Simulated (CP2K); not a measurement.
# O2F (SMILES [O]OF): PM6, part 2 of 2

CP2K 2026.2. Earlier steps stand in the parts before.

## Step 3: The distorted shape at the same level

gas.inp reads:

```
&GLOBAL
 PROJECT gas
 RUN_TYPE ENERGY
 PRINT_LEVEL MEDIUM
&END GLOBAL

&FORCE_EVAL
 METHOD QS
 &DFT
  CHARGE 0
  MULTIPLICITY 2
  SPIN_POLARIZED T
  &QS
   METHOD PM6
   EPS_DEFAULT 1.0E-10
   &SE
    &COULOMB
     CUTOFF [angstrom] 50
     RC_RANGE [angstrom] 0
    &END COULOMB
    &EXCHANGE
     CUTOFF [angstrom] 50
     RC_RANGE [angstrom] 0
    &END EXCHANGE
   &END SE
  &END QS
  &POISSON
   PERIODIC NONE
   POISSON_SOLVER ANALYTIC
  &END POISSON
  ! self-consistent field
  &SCF
   SCF_GUESS ATOMIC
   EPS_SCF 1.0E-07
   MAX_SCF 100
   ADDED_MOS 2
   &DIAGONALIZATION
    ALGORITHM STANDARD
   &END DIAGONALIZATION
   &MIXING
    METHOD DIRECT_P_MIXING
    ALPHA 0.4
   &END MIXING
  &END SCF
  ! extra output
  &PRINT
   &MOMENTS
    PERIODIC F
    REFERENCE COM
    MAX_MOMENT 1
   &END MOMENTS
   &MO ON
    ENERGIES T
    OCCUPATION_NUMBERS T
    NDIGITS 6
    &EACH
     QS_SCF 0
    &END EACH
    ADD_LAST NUMERIC
   &END MO
   &HIRSHFELD OFF
   &END HIRSHFELD
  &END PRINT
 &END DFT
 ! atoms, cell and kinds
 &SUBSYS
  ! box in angstrom
  &CELL
   ABC [angstrom] 12.1 10.9 11.1
   PERIODIC NONE
  &END CELL
  &COORD
   O      7.110032     4.993849     6.122772
   O      6.189888     5.906151     5.715318
   F      4.989968     5.205851     4.977228
  &END COORD
 &END SUBSYS
&END FORCE_EVAL
```

Launch:

```
$ OMP_NUM_THREADS=1 cp2k.psmp -i gas.inp -o gas.out
```

Log:

```text
CP2K| version string:                                       CP2K version 2026.2
 CP2K| Input file name                                                   gas.inp

 GLOBAL| Basis set file name                                           BASIS_SET
 GLOBAL| Potential file name                                           POTENTIAL
 GLOBAL| Coordinate file name                                      __STD_INPUT__
 GLOBAL| Method name                                                        CP2K
 GLOBAL| Project name                                                        gas
 GLOBAL| Run type                                                         ENERGY
 GLOBAL| FFT library                                                       FFTW3
 GLOBAL| Diagonalization library                                       ScaLAPACK
 GLOBAL| Global print level                                               MEDIUM
 GLOBAL| Total number of message passing processes                             1
 GLOBAL| Number of threads for this process                                    1
 GLOBAL| CPU model name                                                  UNKNOWN

 CELL| Volume [angstrom^3]:                                          1463.979000
 CELL| Vector a [angstrom]:      12.100     0.000     0.000   |a| =    12.100000
 CELL| Vector b [angstrom]:       0.000    10.900     0.000   |b| =    10.900000
 CELL| Vector c [angstrom]:       0.000     0.000    11.100   |c| =    11.100000
 CELL| Angle (b,c), alpha [degree]:                                    90.000000
 CELL| Angle (a,c), beta  [degree]:                                    90.000000
 CELL| Angle (a,b), gamma [degree]:                                    90.000000
 CELL| Numerically orthorhombic:                                             YES
 CELL| Periodicity                                                          NONE

 GENERATE|  Preliminary Number of Bonds generated:                             0
 GENERATE|  Achieved consistency in connectivity generation.

                                   2008 - 2015

 SEMIEMPIRICAL|                             Coulomb Integral cutoff/taper values
 SEMIEMPIRICAL| Cutoff [a.u.]                                             94.486
 SEMIEMPIRICAL| Taper  [a.u.]                                             94.486
 SEMIEMPIRICAL| Range  [a.u.]                                              0.000

 SEMIEMPIRICAL|                            Exchange Integral cutoff/taper values
 SEMIEMPIRICAL| Cutoff [a.u.]                                             94.486
 SEMIEMPIRICAL| Taper  [a.u.]                                             94.486
 SEMIEMPIRICAL| Range  [a.u.]                                              0.000

 ATOMIC KIND INFORMATION

  1. Atomic kind: O                                     Number of atoms:       2

     Orbital Basis Set                                             Oxygen_STO-6G

       Number of orbital shell sets:                                           2
       Number of orbital shells:                                               2
       Number of primitive Cartesian functions:                               12
       Number of Cartesian basis functions:                                    4
       Number of spherical basis functions:                                    4
       Norm type:                                                              2

     AE Potential information for                                         Oxygen
       Gaussian exponent of the core charge distribution:               3.753049
       Electronic configuration (s p d ...):                       2   4   0   0

  2. Atomic kind: F                                     Number of atoms:       1

     Orbital Basis Set                                           Fluorine_STO-6G

       Number of orbital shell sets:                                           2
       Number of orbital shells:                                               2
       Number of primitive Cartesian functions:                               12
       Number of Cartesian basis functions:                                    4
       Number of spherical basis functions:                                    4
       Norm type:                                                              2

     AE Potential information for                                       Fluorine
       Gaussian exponent of the core charge distribution:               3.858025
       Electronic configuration (s p d ...):                       2   5   0   0

 MOLECULE KIND INFORMATION

 All atoms are their own molecule, skipping detailed information

 TOTAL NUMBERS AND MAXIMUM NUMBERS

  Total number of            - Atomic kinds:                                   2
                             - Atoms:                                          3
                             - Shell sets:                                     6
                             - Shells:                                         6
                             - Primitive Cartesian functions:                 36
                             - Cartesian basis functions:                     12
                             - Spherical basis functions:                     12

  Maximum angular momentum of the orbital basis functions:                     1

 MODULE QUICKSTEP: ATOMIC COORDINATES IN ANGSTROM

   Atom Kind Element         X             Y             Z       Z(eff)     Mass
      1    1 O     8      7.110032      4.993849      6.122772   6.0000  15.9994
      2    1 O     8      6.189888      5.906151      5.715318   6.0000  15.9994
      3    2 F     9      4.989968      5.205851      4.977228   7.0000  18.9984

 SCF PARAMETERS         Density guess:                                    ATOMIC
                        --------------------------------------------------------
                        max_scf:                                             100
                        max_scf_history:                                       0
                        max_diis:                                              4
                        --------------------------------------------------------
                        eps_scf:                                        1.00E-07
                        eps_scf_history:                                0.00E+00
                        eps_diis:                                       1.00E-01
                        eps_eigval:                                     1.00E-05
                        --------------------------------------------------------
                        level_shift [a.u.]:                             0.000000
                        added MOs                                         2    2
                        --------------------------------------------------------
                        Mixing method:                           DIRECT_P_MIXING
                        --------------------------------------------------------
                        No outer SCF

 PW_GRID| Information for grid number                                          1
 PW_GRID| Cutoff [a.u.]                                                      1.0
 PW_GRID| spherical cutoff:                                                   NO
 PW_GRID|   Bounds   1             -6       5                Points:          12
 PW_GRID|   Bounds   2             -4       4                Points:           9
 PW_GRID|   Bounds   3             -4       4                Points:           9
 PW_GRID| Volume element (a.u.^3)   10.16         Volume (a.u.^3)      9879.4201
 PW_GRID| Grid span                                                    FULLSPACE

 POISSON| Solver                                                        ANALYTIC
 POISSON| Periodicity                                                       NONE

 Extrapolation method: initial_guess

 Spin 1

 Number of electrons:                                                         10
 Number of occupied orbitals:                                                 10
 Number of molecular orbitals:                                                12

 Spin 2

 Number of electrons:                                                          9
 Number of occupied orbitals:                                                  9
 Number of molecular orbitals:                                                11

 Number of orbital functions:                                                 12
 Number of independent orbital functions:                                     12

 SCF WAVEFUNCTION OPTIMIZATION

  Step     Update method      Time    Convergence         Total energy    Change
  ------------------------------------------------------------------------------
     1 P_Mix/Diag. 0.40E+00    0.0     0.42621491       -36.3418755815 -3.63E+01
     2 P_Mix/Diag. 0.40E+00    0.0     0.24584750       -37.0395885908 -6.98E-01
     3 P_Mix/Diag. 0.40E+00    0.0     0.14067689       -37.5508503861 -5.11E-01
     4 P_Mix/Diag. 0.40E+00    0.0     0.07936902       -37.8953513239 -3.45E-01
     5 DIIS/Diag.  0.62E-02    0.0     0.14541099       -38.1178366608 -2.22E-01
     6 P_Mix/Diag. 0.40E+00    0.0     0.01035562       -38.4865352674 -3.69E-01
     7 DIIS/Diag.  0.14E-02    0.0     0.01050310       -38.4866740685 -1.39E-04
     8 DIIS/Diag.  0.31E-02    0.0     0.00527950       -38.4871075068 -4.33E-04
     9 DIIS/Diag.  0.36E-02    0.0     0.00316109       -38.4869443313  1.63E-04
    10 DIIS/Diag.  0.35E-02    0.0     0.00070639       -38.4869901758 -4.58E-05
    11 DIIS/Diag.  0.34E-02    0.0     0.03107568       -38.4870021749 -1.20E-05
    12 DIIS/Diag.  0.12E-02    0.0     0.00786908       -38.4876149071 -6.13E-04
    13 DIIS/Diag.  0.75E-03    0.0     0.00703549       -38.4877105783 -9.57E-05
    14 DIIS/Diag.  0.25E-03    0.0     0.00227641       -38.4877539460 -4.34E-05
    15 DIIS/Diag.  0.12E-03    0.0     0.00093067       -38.4877606843 -6.74E-06
    16 DIIS/Diag.  0.76E-04    0.0     0.00080701       -38.4877620614 -1.38E-06
    17 DIIS/Diag.  0.49E-04    0.0     0.00028817       -38.4877625844 -5.23E-07
    18 DIIS/Diag.  0.31E-04    0.0     0.00016925       -38.4877626488 -6.44E-08
    19 DIIS/Diag.  0.21E-04    0.0     0.00011922       -38.4877626649 -1.61E-08
    20 DIIS/Diag.  0.13E-04    0.0     0.00009744       -38.4877626774 -1.25E-08
    21 DIIS/Diag.  0.53E-05    0.0     0.00003736       -38.4877626844 -7.03E-09
    22 DIIS/Diag.  0.24E-05    0.0     0.00001543       -38.4877626861 -1.66E-09
    23 DIIS/Diag.  0.15E-05    0.0     0.00000929       -38.4877626866 -4.64E-10
    24 DIIS/Diag.  0.11E-05    0.0     0.00000469       -38.4877626868 -2.18E-10
    25 DIIS/Diag.  0.91E-06    0.0     0.00000939       -38.4877626869 -7.74E-11
    26 DIIS/Diag.  0.57E-06    0.0     0.00000363       -38.4877626870 -9.03E-11
    27 DIIS/Diag.  0.30E-06    0.0     0.00000109       -38.4877626870 -1.56E-11
    28 DIIS/Diag.  0.24E-06    0.0     0.00000040       -38.4877626870 -2.70E-12
    29 DIIS/Diag.  0.20E-06    0.0     0.00000128       -38.4877626870 -9.31E-13
    30 DIIS/Diag.  0.12E-06    0.0     0.00000112       -38.4877626870 -1.53E-12
    31 DIIS/Diag.  0.14E-06    0.0     0.00000034       -38.4877626870  6.82E-13
    32 DIIS/Diag.  0.11E-06    0.0     0.00000020       -38.4877626870 -4.90E-13
    33 DIIS/Diag.  0.92E-07    0.0     0.00000017       -38.4877626870 -2.84E-13
    34 DIIS/Diag.  0.75E-07    0.0     0.00000012       -38.4877626870 -2.06E-13
    35 DIIS/Diag.  0.75E-07    0.0     0.00000012       -38.4877626870  1.42E-14
    36 DIIS/Diag.  0.66E-07    0.0     0.00000010       -38.4877626870 -1.42E-13

  *** SCF run converged in    36 steps ***

  Core-core repulsion energy [eV]:                            817.01121838269876
  Core Hamiltonian energy [eV]:                             -1729.35284989708998
  Two-electron integral energy [eV]:                         -269.92730548184244
  Electronic energy [eV]:                                   -1864.31650263801089

  Total energy [eV]:                                        -1047.30528425531247

  Atomic reference energy [eV]:                              1048.39661282371208
  Heat of formation [kcal/mol]:                                25.16663664584524

 MO| ALPHA EIGENVALUES AND OCCUPATION NUMBERS
 MO|
 MO|  Index      Eigenvalue [a.u.]        Eigenvalue [eV]             Occupation
 MO|      1              -1.505794             -40.974729               1.000000
 MO|      2              -1.170452             -31.849618               1.000000
 MO|      3              -1.105234             -30.074947               1.000000
 MO|      4              -0.705430             -19.195729               1.000000
 MO|      5              -0.636798             -17.328142               1.000000
 MO|      6              -0.633064             -17.226557               1.000000
 MO|      7              -0.602355             -16.390907               1.000000
 MO|      8              -0.593385             -16.146814               1.000000
 MO|      9              -0.456238             -12.414876               1.000000
 MO|     10              -0.445699             -12.128078               1.000000
 MO|     11              -0.076429              -2.079737               0.000000
 MO|     12               0.007000               0.190478               0.000000
 MO| Sum:                                                              10.000000
 MO| E(Fermi):           -0.445699 a.u.        -12.128078 eV
 MO| Band gap:            0.369270 a.u.         10.048341 eV

 MO| BETA EIGENVALUES AND OCCUPATION NUMBERS
 MO|
 MO|  Index      Eigenvalue [a.u.]        Eigenvalue [eV]             Occupation
 MO|      1              -1.526126             -41.528003               1.000000
 MO|      2              -1.089039             -29.634266               1.000000
 MO|      3              -0.979096             -26.642562               1.000000
 MO|      4              -0.665771             -18.116546               1.000000
 MO|      5              -0.608147             -16.548533               1.000000
 MO|      6              -0.601232             -16.360355               1.000000
 MO|      7              -0.582367             -15.847008               1.000000
 MO|      8              -0.488289             -13.287027               1.000000
 MO|      9              -0.399356             -10.867025               1.000000
 MO|     10              -0.055510              -1.510502               0.000000
 MO|     11              -0.053689              -1.460965               0.000000
 MO| Sum:                                                               9.000000
 MO| E(Fermi):           -0.399356 a.u.        -10.867025 eV
 MO| Band gap:            0.343846 a.u.          9.356523 eV

 POPULATION ANALYSIS

 # Atom  Element  Kind  Atomic population (alpha,beta)   Net charge  Spin moment
      1     O        1           3.446707     2.621885    -0.068592     0.824822
      2     O        1           3.106767     2.715469     0.177764     0.391298
      3     F        2           3.446526     3.662646    -0.109171    -0.216120
 # Total charge and spin        10.000000     9.000000     0.000000

 SE_DIPOLE| Dipole type                                             non-periodic
 SE_DIPOLE| Moment [a.u.]          -0.12524515      -0.25322594      -0.09674477
 SE_DIPOLE| Moment [Debye]         -0.31834140      -0.64363608      -0.24590066
 SE_DIPOLE| Derivative [a.u.]       0.00000000       0.00000000       0.00000000

 ENERGY| Total FORCE_EVAL ( QS ) energy [hartree]            -38.487762686974676

 MEMORY| Estimated peak process memory [MiB]                                 138

 -------------------------------------------------------------------------------
 ----                             MULTIGRID INFO                            ----
 -------------------------------------------------------------------------------
 total grid count     :           600              cutoff [a.u.]            1.00

 -------------------------------------------------------------------------------
 -                                                                             -
 -                                T I M I N G                                  -
 -                                                                             -
 -------------------------------------------------------------------------------
 SUBROUTINE                       CALLS  ASD         SELF TIME        TOTAL TIME
                                MAXIMUM       AVERAGE  MAXIMUM  AVERAGE  MAXIMUM
 CP2K                                 1  1.0    0.002    0.002    0.061    0.061
 qs_energies                          1  2.0    0.000    0.000    0.055    0.055
 scf_env_do_scf                       1  3.0    0.000    0.000    0.054    0.054
 scf_env_do_scf_inner_loop           36  4.0    0.001    0.001    0.054    0.054
 qs_scf_new_mos                      36  5.0    0.000    0.000    0.041    0.041
 calculate_dm_sparse                 72  6.0    0.000    0.000    0.027    0.027
 cp_dbcsr_plus_fm_fm_t               72  7.0    0.000    0.000    0.027    0.027
 dbcsr_multiply_generic              72  8.0    0.001    0.001    0.020    0.020
 make_m2s                           144  9.0    0.001    0.001    0.011    0.011
 qs_ks_update_qs_env                 36  5.0    0.000    0.000    0.011    0.011
 rebuild_ks_matrix                   36  6.0    0.000    0.000    0.010    0.010
 build_se_fock_matrix                36  7.0    0.000    0.000    0.010    0.010
 build_fock_matrix_coulomb           36  8.0    0.001    0.001    0.009    0.009
 dbcsr_finalize                    1243 10.3    0.002    0.002    0.007    0.007
 copy_fm_to_dbcsr                   144  8.0    0.000    0.000    0.006    0.006
 -------------------------------------------------------------------------------

 -------------------------------------------------------------------------------
```

Wall time 0.26 s (1 thread of Arm Neoverse V2, shared host).

## Step 4: Summary of results

What follows sums up all 2 parts.

Level: PM6.

| quantity | value |
| --- | --- |
| first shape: total energy | -38.53421 Eh |
| first shape: dipole moment | 1.87 D |
| first shape: HOMO energy (highest over α and β) | -11.33 eV |
| first shape: LUMO energy (lowest over α and β) | -1.87 eV |
| first shape: heat of formation | -4.0 kcal/mol |
| distorted shape: total energy | -38.48776 Eh |
| distorted shape: dipole moment | 0.76 D |
| distorted shape: HOMO energy (highest over α and β) | -10.87 eV |
| distorted shape: LUMO energy (lowest over α and β) | -2.08 eV |
| distorted shape: heat of formation | 25.2 kcal/mol |
| energy change with the O1–O2 bond stretched from 1.181 to 1.358 Å | 1.264 eV |

What this shows: With the O1–O2 bond stretched from 1.181 to 1.358 Å the energy rises by 1.26 eV (122 kJ/mol). The first shape isn't relaxed at this level, so the change isn't measured from a minimum.
